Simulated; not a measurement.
One change: `C=CC(O)Cl` becomes `C=CC(O)F`.

PBE0-D4/def2-TZVP geometries, multiplicity 1. Each molecule was computed in one conformer, which needn't be the lowest.

```tsv
property	`C=CC(O)Cl`
size of the dipole moment (B3LYP/def2-TZVPP) / D	2.12
LUMO energy (ωB97M-V/def2-TZVPP) / eV	1.65
LUMO energy (PBE/def2-TZVPP) / eV	-1.46
HOMO energy (PBE0/def2-TZVPP) / eV	-8.13
HOMO energy (PBE/def2-TZVPP) / eV	-6.82
LUMO energy (PBE0/def2-TZVPP) / eV	-0.43
```

(1) Give the same properties after the change, and the shifts. (Estimate.)

Answers

(1) Computed: 
```json
{"property": "size of the dipole moment (B3LYP/def2-TZVPP) / D", "`C=CC(O)F`": "2.10", "shift": "-0.02"}
{"property": "LUMO energy (ωB97M-V/def2-TZVPP) / eV", "`C=CC(O)F`": "1.71", "shift": "0.06"}
{"property": "LUMO energy (PBE/def2-TZVPP) / eV", "`C=CC(O)F`": "-1.47", "shift": "-0.01"}
{"property": "HOMO energy (PBE0/def2-TZVPP) / eV", "`C=CC(O)F`": "-8.31", "shift": "-0.18"}
{"property": "HOMO energy (PBE/def2-TZVPP) / eV", "`C=CC(O)F`": "-7.15", "shift": "-0.33"}
{"property": "LUMO energy (PBE0/def2-TZVPP) / eV", "`C=CC(O)F`": "-0.42", "shift": "0.01"}
```

Dipoles are sizes alone; their direction can turn.

Positive LUMOs are unbound, so they and the gaps depend on the basis.

B3LYP here is the variant with VWN-RPA as its local correlation; programs differ in this.

Wall-clock times of runs on species here (10 atoms): PBE0-D4/def2-TZVPP single point (2 runs), 1.6 to 1.8 s each; B97M-V/def2-TZVPP single point, 4.8 s; wB97M-V/def2-TZVPP single point (2 runs), 6 to 7 s each; PBE0-D4/def2-TZVP relaxation (2 runs), 18 to 20 s each; PBE0-D4/def2-TZVP vibrational analysis, 91 s. They ran on 4 threads of Arm Neoverse V2 or Intel Xeon at 2.8 GHz. The hosts were shared with other jobs. The program was a development build.
